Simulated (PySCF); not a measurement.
PySCF input for dimethyl ether (C2H6O), SMILES COC, B3LYP/def2-TZVPD. Coordinates come from a B3LYP-D3(BJ)/def2-TZVP optimisation.

```python
import numpy as np
from pyscf import gto, scf, dft, lo
from pyscf.data import radii
from pyscf.prop.polarizability import rks as pol

mol = gto.M(
    atom='''
    C     1.17185282   -0.00000000   -0.19488712
    O     0.00000000   -0.00000000    0.58819782
    C    -1.17185282   -0.00000000   -0.19488712
    H     1.22697436   -0.89056286   -0.83534487
    H     1.22697435    0.89056287   -0.83534486
    H     2.02074486   -0.00000000    0.48722114
    H    -1.22697435   -0.89056287   -0.83534486
    H    -2.02074487   -0.00000000    0.48722115
    H    -1.22697435    0.89056287   -0.83534486
    ''',
    basis='def2-TZVPD',
    charge=0,
    spin=0,
    symmetry=True,
    max_memory=1600,
    verbose=4,
)
mf = dft.RKS(mol, xc='b3lyp').density_fit(auxbasis='def2-universal-jkfit')
mf.grids.level = 3
mf.conv_tol = 1e-10
mf.max_cycle = 100
mf.kernel()
mf.analyze()

# [left out here: the lines that compute and print the populations, bond orders and multipoles]
```

Log of the run:

```
PySCF version 2.14.0

[INPUT] verbose = 4
[INPUT] num. atoms = 9
[INPUT] num. electrons = 26
[INPUT] charge = 0
[INPUT] spin (= nelec alpha-beta = 2S) = 0
[INPUT] symmetry True subgroup None
[INPUT] Mole.unit = angstrom
[INPUT] Symbol           X                Y                Z      unit          X                Y                Z       unit  Magmom
[INPUT]  1 C      1.171852820000   0.000000000000  -0.194887120000 AA    2.214480888099   0.000000000000  -0.368283282005 Bohr   0.0
[INPUT]  2 O      0.000000000000   0.000000000000   0.588197820000 AA    0.000000000000   0.000000000000   1.111532786866 Bohr   0.0
[INPUT]  3 C     -1.171852820000   0.000000000000  -0.194887120000 AA   -2.214480888099   0.000000000000  -0.368283282005 Bohr   0.0
[INPUT]  4 H      1.226974360000  -0.890562860000  -0.835344870000 AA    2.318645502263  -1.682919902109  -1.578573023860 Bohr   0.0
[INPUT]  5 H      1.226974350000   0.890562870000  -0.835344860000 AA    2.318645483366   1.682919921007  -1.578573004963 Bohr   0.0
[INPUT]  6 H      2.020744860000   0.000000000000   0.487221140000 AA    3.818654353023   0.000000000000   0.920714516698 Bohr   0.0
[INPUT]  7 H     -1.226974350000  -0.890562870000  -0.835344860000 AA   -2.318645483366  -1.682919921007  -1.578573004963 Bohr   0.0
[INPUT]  8 H     -2.020744870000   0.000000000000   0.487221150000 AA   -3.818654371920   0.000000000000   0.920714535596 Bohr   0.0
[INPUT]  9 H     -1.226974350000   0.890562870000  -0.835344860000 AA   -2.318645483366   1.682919921007  -1.578573004963 Bohr   0.0

nuclear repulsion = 83.9328245550817
point group symmetry = C2v
symmetry origin: [ 1.70803542e-17  7.26817743e-10 -2.90727099e-09]
symmetry axis x: [ 1.00000000e+00  1.22353062e-10 -1.89026650e-09]
symmetry axis y: [-1.22353062e-10  1.00000000e+00 -1.66462186e-10]
symmetry axis z: [1.89026650e-09 1.66461996e-10 1.00000000e+00]
num. orbitals of irrep A1 = 59
num. orbitals of irrep A2 = 27
num. orbitals of irrep B1 = 50
[...]
MO #112 (A1 #40), energy= 2.43308050654756 occ= 0
MO #113 (B1 #34), energy= 2.45347307064554 occ= 0
MO #114 (B2 #22), energy= 2.51160537152484 occ= 0
MO #115 (A1 #41), energy= 2.51802565028925 occ= 0
MO #116 (B1 #35), energy= 2.52723286555873 occ= 0
MO #117 (A2 #19), energy= 2.53385932998221 occ= 0
MO #118 (B2 #23), energy= 2.64683064951411 occ= 0
MO #119 (A1 #42), energy= 2.64714386736707 occ= 0
MO #120 (B1 #36), energy= 2.66302858128704 occ= 0
MO #121 (A2 #20), energy= 2.72108901901325 occ= 0
MO #122 (B1 #37), energy= 2.74883690780537 occ= 0
MO #123 (A1 #43), energy= 2.75169070500322 occ= 0
MO #124 (A1 #44), energy= 2.90771021699095 occ= 0
MO #125 (B1 #38), energy= 2.91734774019156 occ= 0
MO #126 (B2 #24), energy= 2.92649506306889 occ= 0
MO #127 (B1 #39), energy= 3.15728604165306 occ= 0
MO #128 (A1 #45), energy= 3.16829107065609 occ= 0
MO #129 (B2 #25), energy= 3.19192938679175 occ= 0
MO #130 (A2 #21), energy= 3.21248006662409 occ= 0
MO #131 (A1 #46), energy= 3.28120111270608 occ= 0
MO #132 (B1 #40), energy= 3.30384834000482 occ= 0
MO #133 (B2 #26), energy= 3.3465687709343 occ= 0
MO #134 (A1 #47), energy= 3.35052369997912 occ= 0
MO #135 (B2 #27), energy= 3.41362536555074 occ= 0
MO #136 (B1 #41), energy= 3.41857745430009 occ= 0
MO #137 (A2 #22), energy= 3.44063352933824 occ= 0
MO #138 (A1 #48), energy= 3.52148473507327 occ= 0
MO #139 (A2 #23), energy= 3.59741833266702 occ= 0
MO #140 (A2 #24), energy= 3.63655325512468 occ= 0
MO #141 (B1 #42), energy= 3.64638475511991 occ= 0
MO #142 (A1 #49), energy= 3.66771086044573 occ= 0
MO #143 (B2 #28), energy= 3.71225538898071 occ= 0
MO #144 (A1 #50), energy= 3.76417075780454 occ= 0
MO #145 (B1 #43), energy= 3.8109408109484 occ= 0
MO #146 (B2 #29), energy= 4.2963598528264 occ= 0
MO #147 (A2 #25), energy= 4.30615601666908 occ= 0
MO #148 (B1 #44), energy= 4.34564853947658 occ= 0
MO #149 (A1 #51), energy= 4.36457139746534 occ= 0
MO #150 (A1 #52), energy= 4.45650233582276 occ= 0
MO #151 (B1 #45), energy= 4.52829158235276 occ= 0
MO #152 (A1 #53), energy= 4.70393638605593 occ= 0
MO #153 (B1 #46), energy= 4.79018617594248 occ= 0
MO #154 (B2 #30), energy= 5.3923990482345 occ= 0
MO #155 (A1 #54), energy= 5.45027033624881 occ= 0
MO #156 (A2 #26), energy= 5.81699064291187 occ= 0
MO #157 (B2 #31), energy= 5.83771685433978 occ= 0
MO #158 (B1 #47), energy= 5.99281262373684 occ= 0
MO #159 (B1 #48), energy= 6.20794734141673 occ= 0
MO #160 (A1 #55), energy= 6.29812752818246 occ= 0
MO #161 (B2 #32), energy= 6.6966460482852 occ= 0
MO #162 (A1 #56), energy= 6.80153962350259 occ= 0
MO #163 (A2 #27), energy= 6.87833052931011 occ= 0
MO #164 (A1 #57), energy= 7.2952635103487 occ= 0
MO #165 (B1 #49), energy= 7.36669921356226 occ= 0
MO #166 (A1 #58), energy= 22.4800829222483 occ= 0
MO #167 (B1 #50), energy= 22.5455619302737 occ= 0
MO #168 (A1 #59), energy= 44.1161889053435 occ= 0
 ** Mulliken pop on meta-lowdin orthogonal AOs  **
 ** Mulliken pop  **
pop of  0 C 1s            1.99989
pop of  0 C 2s            1.01701
pop of  0 C 3s            0.00343
pop of  0 C 4s            0.00081
pop of  0 C 5s            0.00026
pop of  0 C 6s            0.00015
pop of  0 C 2px           0.89964
pop of  0 C 2py           1.12923
pop of  0 C 2pz           1.03481
pop of  0 C 3px           0.00319
pop of  0 C 3py           0.00248
pop of  0 C 3pz           0.00353
pop of  0 C 4px           0.00076
pop of  0 C 4py           0.00046
pop of  0 C 4pz           0.00033
pop of  0 C 3dxy          0.00275
pop of  0 C 3dyz          0.00261
pop of  0 C 3dz^2         0.00110
pop of  0 C 3dxz          0.00213
pop of  0 C 3dx2-y2       0.00188
pop of  0 C 4dxy          0.00029
pop of  0 C 4dyz          0.00019
pop of  0 C 4dz^2         0.00029
pop of  0 C 4dxz          0.00049
pop of  0 C 4dx2-y2       0.00039
pop of  0 C 5dxy          0.00040
pop of  0 C 5dyz          0.00058
pop of  0 C 5dz^2         0.00017
pop of  0 C 5dxz          0.00056
pop of  0 C 5dx2-y2       0.00019
pop of  0 C 4f-3          0.00001
pop of  0 C 4f-2          0.00005
pop of  0 C 4f-1          0.00004
pop of  0 C 4f+0          0.00005
pop of  0 C 4f+1          0.00004
pop of  0 C 4f+2          0.00219
pop of  0 C 4f+3          0.00012
pop of  1 O 1s            1.99994
pop of  1 O 2s            1.61819
pop of  1 O 3s            0.00489
pop of  1 O 4s            0.00029
pop of  1 O 5s            0.00039
pop of  1 O 6s            0.00044
pop of  1 O 2px           1.21632
pop of  1 O 2py           1.89320
pop of  1 O 2pz           1.61125
pop of  1 O 3px           0.00366
pop of  1 O 3py           0.00536
pop of  1 O 3pz           0.00289
pop of  1 O 4px           0.00030
pop of  1 O 4py           0.00069
pop of  1 O 4pz           0.00021
pop of  1 O 5px           0.00062
pop of  1 O 5py           0.00082
pop of  1 O 5pz           0.00087
pop of  1 O 3dxy          0.00000
pop of  1 O 3dyz          0.00146
pop of  1 O 3dz^2         0.00189
pop of  1 O 3dxz          0.00385
pop of  1 O 3dx2-y2       0.00169
pop of  1 O 4dxy          0.00042
pop of  1 O 4dyz          0.00003
pop of  1 O 4dz^2         0.00015
pop of  1 O 4dxz          0.00034
pop of  1 O 4dx2-y2       0.00042
pop of  1 O 5dxy          0.00028
pop of  1 O 5dyz          0.00026
pop of  1 O 5dz^2         0.00022
pop of  1 O 5dxz          0.00017
pop of  1 O 5dx2-y2       0.00020
pop of  1 O 4f-3          0.00017
pop of  1 O 4f-2          0.00000
pop of  1 O 4f-1          0.00001
pop of  1 O 4f+0          0.00004
pop of  1 O 4f+1          0.00001
pop of  1 O 4f+2          0.00037
pop of  1 O 4f+3          0.00019
pop of  2 C 1s            1.99989
pop of  2 C 2s            1.01701
pop of  2 C 3s            0.00343
pop of  2 C 4s            0.00081
pop of  2 C 5s            0.00026
pop of  2 C 6s            0.00015
pop of  2 C 2px           0.89964
pop of  2 C 2py           1.12923
pop of  2 C 2pz           1.03481
pop of  2 C 3px           0.00319
pop of  2 C 3py           0.00248
pop of  2 C 3pz           0.00353
pop of  2 C 4px           0.00076
pop of  2 C 4py           0.00046
pop of  2 C 4pz           0.00033
pop of  2 C 3dxy          0.00275
pop of  2 C 3dyz          0.00261
pop of  2 C 3dz^2         0.00110
pop of  2 C 3dxz          0.00213
pop of  2 C 3dx2-y2       0.00188
pop of  2 C 4dxy          0.00029
pop of  2 C 4dyz          0.00019
pop of  2 C 4dz^2         0.00029
pop of  2 C 4dxz          0.00049
pop of  2 C 4dx2-y2       0.00039
pop of  2 C 5dxy          0.00040
pop of  2 C 5dyz          0.00058
pop of  2 C 5dz^2         0.00017
pop of  2 C 5dxz          0.00056
pop of  2 C 5dx2-y2       0.00019
pop of  2 C 4f-3          0.00001
pop of  2 C 4f-2          0.00005
pop of  2 C 4f-1          0.00004
pop of  2 C 4f+0          0.00005
pop of  2 C 4f+1          0.00004
pop of  2 C 4f+2          0.00219
pop of  2 C 4f+3          0.00012
pop of  3 H 1s            0.90190
pop of  3 H 2s            0.00376
pop of  3 H 3s            0.00258
pop of  3 H 2px           0.00045
pop of  3 H 2py           0.00069
pop of  3 H 2pz           0.00042
pop of  3 H 3px           0.00074
pop of  3 H 3py           0.00043
pop of  3 H 3pz           0.00069
pop of  4 H 1s            0.90190
pop of  4 H 2s            0.00376
pop of  4 H 3s            0.00258
pop of  4 H 2px           0.00045
pop of  4 H 2py           0.00069
pop of  4 H 2pz           0.00042
pop of  4 H 3px           0.00074
pop of  4 H 3py           0.00043
pop of  4 H 3pz           0.00069
pop of  5 H 1s            0.86707
pop of  5 H 2s            0.00460
pop of  5 H 3s            0.00273
pop of  5 H 2px           0.00073
pop of  5 H 2py           0.00019
pop of  5 H 2pz           0.00064
pop of  5 H 3px           0.00084
pop of  5 H 3py           0.00060
pop of  5 H 3pz           0.00052
pop of  6 H 1s            0.90190
pop of  6 H 2s            0.00376
pop of  6 H 3s            0.00258
pop of  6 H 2px           0.00045
pop of  6 H 2py           0.00069
pop of  6 H 2pz           0.00042
pop of  6 H 3px           0.00074
pop of  6 H 3py           0.00043
pop of  6 H 3pz           0.00069
pop of  7 H 1s            0.86707
pop of  7 H 2s            0.00460
pop of  7 H 3s            0.00273
pop of  7 H 2px           0.00073
pop of  7 H 2py           0.00019
pop of  7 H 2pz           0.00064
pop of  7 H 3px           0.00084
pop of  7 H 3py           0.00060
pop of  7 H 3pz           0.00052
pop of  8 H 1s            0.90190
pop of  8 H 2s            0.00376
pop of  8 H 3s            0.00258
pop of  8 H 2px           0.00045
pop of  8 H 2py           0.00069
pop of  8 H 2pz           0.00042
pop of  8 H 3px           0.00074
pop of  8 H 3py           0.00043
pop of  8 H 3pz           0.00069
 [note: PySCF takes these on meta-Lowdin orbitals]
 ** Mulliken atomic charges  **
charge of    0C =     -0.11252
charge of    1O =     -0.37251
charge of    2C =     -0.11252
charge of    3H =      0.08834
charge of    4H =      0.08834
charge of    5H =      0.12209
charge of    6H =      0.08834
charge of    7H =      0.12209
charge of    8H =      0.08834
Dipole moment(X, Y, Z, Debye): -0.00000,  0.00000, -1.26391
Mulliken charges [-0.5682 -0.329  -0.5682  0.2585  0.2585  0.2158  0.2585  0.2158  0.2585] spin [0. 0. 0. 0. 0. 0. 0. 0. 0.]
lowdin charges [-0.1368 -0.2332 -0.1368  0.0841  0.0841  0.0851  0.0841  0.0851  0.0841] spin [0. 0. 0. 0. 0. 0. 0. 0. 0.]
meta_lowdin charges [-0.1125 -0.3725 -0.1125  0.0883  0.0883  0.1221  0.0883  0.1221  0.0883] spin [0. 0. 0. 0. 0. 0. 0. 0. 0.]
IAO charges [-0.1898 -0.4029 -0.1898  0.1179  0.1179  0.1555  0.1179  0.1555  0.1179] spin [0. 0. 0. 0. 0. 0. 0. 0. 0.]
bond order C1-O2: Mayer 0.839, Wiberg (Lowdin) 1.835
bond order C1-C3: Mayer -0.007, Wiberg (Lowdin) 0.340
bond order O2-C3: Mayer 0.839, Wiberg (Lowdin) 1.835
bond order C1-H4: Mayer 0.929, Wiberg (Lowdin) 0.846
bond order O2-H4: Mayer 0.014, Wiberg (Lowdin) 0.171
bond order C1-H5: Mayer 0.929, Wiberg (Lowdin) 0.846
bond order O2-H5: Mayer 0.014, Wiberg (Lowdin) 0.171
bond order H4-H5: Mayer 0.022, Wiberg (Lowdin) 0.108
bond order C1-H6: Mayer 0.963, Wiberg (Lowdin) 0.864
bond order O2-H6: Mayer 0.016, Wiberg (Lowdin) 0.181
bond order H4-H6: Mayer 0.014, Wiberg (Lowdin) 0.110
bond order H5-H6: Mayer 0.014, Wiberg (Lowdin) 0.110
bond order O2-H7: Mayer 0.014, Wiberg (Lowdin) 0.171
bond order C3-H7: Mayer 0.929, Wiberg (Lowdin) 0.846
bond order O2-H8: Mayer 0.016, Wiberg (Lowdin) 0.181
bond order C3-H8: Mayer 0.963, Wiberg (Lowdin) 0.864
bond order H7-H8: Mayer 0.014, Wiberg (Lowdin) 0.110
bond order O2-H9: Mayer 0.014, Wiberg (Lowdin) 0.171
bond order C3-H9: Mayer 0.929, Wiberg (Lowdin) 0.846
bond order H7-H9: Mayer 0.022, Wiberg (Lowdin) 0.108
bond order H8-H9: Mayer 0.014, Wiberg (Lowdin) 0.110
dipole / D [-0.      0.     -1.2639] traceless quadrupole (Buckingham) / D A [[ 3.2688  0.     -0.    ]
 [ 0.     -0.7417 -0.    ]
 [-0.     -0.     -2.5271]]
ESP charges [-0.2173 -0.2124 -0.2173  0.1047  0.1047  0.1141  0.1047  0.1141  0.1047]
Isotropic polarizability 34.206665809
Polarizability anisotropy 7.40931848591
```

The calculation finished and met its thresholds.

Cost: around 40 core-seconds (rough).
